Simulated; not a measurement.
Molecular dynamics of C2H3ClO

input.yaml

```yaml
crystal:
  periodic: [false, false, false]
  atoms:
    - { symbol: Cl, position_ang: [-2.042401, 0.672416, 0.204201] }
    - { symbol: C, position_ang: [-0.441609, 0.664815, -0.428288] }
    - { symbol: C, position_ang: [0.548839, -0.066145, 0.401172] }
    - { symbol: O, position_ang: [0.213642, -1.007373, -0.605539] }
    - { symbol: H, position_ang: [-0.032149, -0.208397, -1.390988] }
    - { symbol: H, position_ang: [0.223491, -0.409172, 1.391611] }
    - { symbol: H, position_ang: [1.591387, 0.285856, 0.382229] }
basis:
  gaussian: { orbitals: def2-SVP }
hamiltonian:
  xc: pbe0
  dispersion: d4
md:
  timestep: 0.5
  n_steps: 200
  ensemble: nve
  temperature: 100.0
  initial_velocities: maxwell_boltzmann
  seed: 5326
```

Command:

```bash
$ dft run input.yaml --threads 1 --pin off --max-ram 2048MiB --backend cpu --events-out ev --progress --plain --runs-dir out
```

It starts at the highest image of a converged band. Of that band: Neighbouring images differ by up to 1.6 eV, so the band resolves the path poorly. A vibrational analysis at the climbing image gives one clearly imaginary mode, 1263i cm⁻¹: a first-order saddle point.

Output, in part (step lines, the closing report, with atoms numbered from 0):

```
md step     0: t =     0.00 fs  T =   100.0 K  F+E_penalty+E_count = -16672.40160286 eV  E_kin = 0.064630 eV  conserved = -16672.33697286 eV  (26 SCF iters)
md step     1: t =     0.50 fs  T =    97.8 K  F+E_penalty+E_count = -16672.40015202 eV  E_kin = 0.063209 eV  conserved = -16672.33694264 eV  (27 SCF iters)
md step     2: t =     1.00 fs  T =    91.9 K  F+E_penalty+E_count = -16672.39630123 eV  E_kin = 0.059426 eV  conserved = -16672.33687473 eV  (27 SCF iters)
md step     3: t =     1.50 fs  T =    84.0 K  F+E_penalty+E_count = -16672.39109751 eV  E_kin = 0.054305 eV  conserved = -16672.33679254 eV  (26 SCF iters)
md step     4: t =     2.00 fs  T =    76.0 K  F+E_penalty+E_count = -16672.38582484 eV  E_kin = 0.049105 eV  conserved = -16672.33671941 eV  (26 SCF iters)
md step     5: t =     2.50 fs  T =    69.6 K  F+E_penalty+E_count = -16672.38163386 eV  E_kin = 0.044960 eV  conserved = -16672.33667363 eV  (26 SCF iters)
md step     6: t =     3.00 fs  T =    65.9 K  F+E_penalty+E_count = -16672.37924772 eV  E_kin = 0.042582 eV  conserved = -16672.33666555 eV  (26 SCF iters)
md step     7: t =     3.50 fs  T =    65.1 K  F+E_penalty+E_count = -16672.37879503 eV  E_kin = 0.042099 eV  conserved = -16672.33669612 eV  (26 SCF iters)
[... lines left out ...]
Total energy: -16673.76819601 eV, -612.7496793173 hartree
Atom 0 at    -2.052079     0.680639     0.194844 Å, force     0.003036    -0.433335    -0.369482 eV/Å
Atom 1 at    -0.516692     0.371536    -0.491110 Å, force     5.211969     1.229225    -1.722314 eV/Å
Atom 2 at     0.627841    -0.090282     0.366566 Å, force     2.156240     4.185798     6.038502 eV/Å
Atom 3 at     0.217887    -0.875510    -0.527516 Å, force    -4.554115    -4.260258    -3.472664 eV/Å
Atom 4 at     0.045445     1.023530    -1.239727 Å, force    -2.309889    -0.256616     0.239760 eV/Å
Atom 5 at     0.220234     0.012854     1.407674 Å, force     0.072494    -1.455738     0.078952 eV/Å
Atom 6 at     1.743355     0.032005     0.466540 Å, force    -0.579737     0.990925    -0.792753 eV/Å
Dipole moment:     0.164776     0.245281     0.061619 e Å
```

The steps, from the saved trajectory:

| time (fs) | T (K) | potential energy less start (eV) | conserved less start (meV/atom) |
| --- | --- | --- | --- |
| 0 | 100 | 0.000 | 0.00 |
| 3 | 66 | 0.022 | 0.04 |
| 6 | 64 | 0.023 | 0.01 |
| 9 | 41 | 0.038 | 0.04 |
| 12 | 55 | 0.029 | 0.03 |
| 15 | 121 | -0.013 | 0.05 |
| 18 | 424 | -0.208 | 0.18 |
| 21 | 1567 | -0.948 | 0.03 |
| 24 | 3011 | -1.885 | -0.59 |
| 27 | 2706 | -1.686 | -0.24 |
| 30 | 2272 | -1.404 | -0.05 |
| 33 | 2612 | -1.628 | -0.62 |
| 36 | 2046 | -1.257 | 0.12 |
| 39 | 1890 | -1.159 | -0.25 |
| 42 | 1775 | -1.082 | 0.11 |
| 45 | 3234 | -2.029 | -0.49 |
| 48 | 3521 | -2.215 | -0.53 |
| 51 | 2208 | -1.362 | -0.02 |
| 54 | 1663 | -1.011 | -0.18 |
| 57 | 1642 | -0.994 | 0.35 |
| 60 | 2743 | -1.714 | -0.83 |
| 63 | 2107 | -1.297 | -0.04 |
| 66 | 2512 | -1.561 | -0.30 |
| 69 | 2540 | -1.582 | -0.66 |
| 72 | 1809 | -1.107 | -0.35 |
| 75 | 1765 | -1.076 | -0.02 |
| 78 | 2464 | -1.529 | -0.18 |
| 81 | 3196 | -2.005 | -0.56 |
| 84 | 2257 | -1.395 | -0.12 |
| 87 | 1454 | -0.875 | 0.03 |
| 90 | 1848 | -1.129 | 0.15 |
| 93 | 3324 | -2.089 | -0.78 |
| 96 | 2937 | -1.835 | -0.25 |
| 99 | 2330 | -1.443 | -0.26 |

All steps were run. The conserved energy stayed within 0.95 meV per atom of its start (net change -0.44 meV per atom), so the integration is sound. The kinetic energy rose, since the run started high on the potential surface and went downhill. A run of 0.1 ps of so small a system gives no equilibrium averages. The orbitals stay closed-shell, which can raise the energy where a bond breaks towards radicals; this wasn't checked here.

Between its relaxed ends the band would form O4–H5 and break C2–O4, C2–H5. These pairs go: O4–H5 1.15 → 2.04 Å, C2–O4 1.80 → 1.45 Å, C2–H5 1.36 → 1.14 Å. In the last frame they stand as before the step (other bonds may differ from the relaxed reactants and products). It ends as one piece, C2H3ClO. Pairs count as bonded within 1.25 times the sum of covalent radii (0.12 Å more for H–H).

Last frame:

```xyz
7
Properties=species:S:1:pos:R:3
Cl -2.052 0.681 0.195
C -0.517 0.371 -0.491
C 0.628 -0.090 0.367
O 0.218 -0.875 -0.527
H 0.045 1.024 -1.240
H 0.220 0.013 1.408
H 1.743 0.032 0.467
```

The run took 8.3 min on 1 thread of Arm Neoverse V1 (shared host), peak memory 0.14 GiB.
